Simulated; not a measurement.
## Molecular dynamics, step by step

CHFO2 (SMILES F.O=C=O), closed shell, PBE0-D4/def2-SVP. Settings (timestep in fs, temperature in K; T counts 9 degrees of freedom):

```yaml
hamiltonian: {xc: pbe0, dispersion: d4}
md: {n_steps: 60, timestep: 0.5, temperature: 700, ensemble: nve, seed: 297, initial_velocities: maxwell_boltzmann}
```

Start (the SMILES describes the start alone):

```
5
angstrom
F 0.0024 0.0928 -2.4131
H -0.0780 0.3578 -1.5311
O 0.1950 -0.8184 2.2410
C 0.0263 -0.1543 1.3149
O -0.1457 0.5223 0.3882
```

```tsv
step	time (fs)	potential energy less the start (meV)	kinetic energy (meV)	T (K)
0	0.00	0.0	271.4	700
4	2.00	59.9	213.0	549
8	4.00	52.7	219.2	565
12	6.00	84.5	188.3	486
16	8.00	90.2	181.5	468
20	10.00	162.7	110.3	285
24	12.00	126.6	145.3	375
28	14.00	142.1	130.7	337
32	16.00	130.9	140.9	363
36	18.00	147.1	125.8	325
40	20.00	85.2	186.5	481
44	22.00	114.7	158.2	408
48	24.00	80.3	191.5	494
52	26.00	89.3	183.3	473
56	28.00	91.2	180.7	466
60	30.00	157.4	115.6	298
```

Step 36, positions (Å) and forces (eV/Å):

```json
{"atom": "F1", "x": "-0.008", "y": "0.126", "z": "-2.476", "Fx": "-0.206", "Fy": "1.254", "Fz": "1.306"}
{"atom": "H2", "x": "-0.114", "y": "0.765", "z": "-1.774", "Fx": "0.210", "Fy": "-1.304", "Fz": "-1.242"}
{"atom": "O3", "x": "0.199", "y": "-0.759", "z": "2.325", "Fx": "-0.547", "Fy": "-0.140", "Fz": "-0.600"}
{"atom": "C4", "x": "-0.015", "y": "-0.207", "z": "1.323", "Fx": "1.201", "Fy": "-0.875", "Fz": "2.737"}
{"atom": "O5", "x": "-0.104", "y": "0.438", "z": "0.387", "Fx": "-0.658", "Fy": "1.066", "Fz": "-2.201"}
```

Step 40, positions (Å) and forces (eV/Å):

```json
{"atom": "F1", "x": "-0.009", "y": "0.131", "z": "-2.482", "Fx": "-0.087", "Fy": "0.559", "Fz": "0.505"}
{"atom": "H2", "x": "-0.113", "y": "0.773", "z": "-1.811", "Fx": "0.091", "Fy": "-0.612", "Fz": "-0.439"}
{"atom": "O3", "x": "0.193", "y": "-0.755", "z": "2.329", "Fx": "-0.173", "Fy": "-0.782", "Fz": "0.748"}
{"atom": "C4", "x": "-0.002", "y": "-0.206", "z": "1.339", "Fx": "0.607", "Fy": "0.507", "Fz": "0.177"}
{"atom": "O5", "x": "-0.106", "y": "0.427", "z": "0.381", "Fx": "-0.439", "Fy": "0.328", "Fz": "-0.991"}
```

Step 52, positions (Å) and forces (eV/Å):

```json
{"atom": "F1", "x": "-0.013", "y": "0.144", "z": "-2.503", "Fx": "-0.192", "Fy": "1.329", "Fz": "1.185"}
{"atom": "H2", "x": "-0.116", "y": "0.829", "z": "-1.846", "Fx": "0.198", "Fy": "-1.384", "Fz": "-1.128"}
{"atom": "O3", "x": "0.174", "y": "-0.758", "z": "2.359", "Fx": "0.078", "Fy": "0.049", "Fz": "-0.007"}
{"atom": "C4", "x": "0.042", "y": "-0.181", "z": "1.365", "Fx": "-0.268", "Fy": "0.301", "Fz": "-0.747"}
{"atom": "O5", "x": "-0.116", "y": "0.392", "z": "0.359", "Fx": "0.184", "Fy": "-0.294", "Fz": "0.698"}
```

Last step (60):

```xyz
5
angstrom
F -0.0163 0.1561 -2.5141
H -0.1085 0.7939 -1.8993
O 0.1627 -0.7626 2.3821
C 0.0677 -0.1562 1.3665
O -0.1204 0.3652 0.3516
```

The run took about 29 s on 2 CPU threads of an Arm Neoverse V2 (shared host).
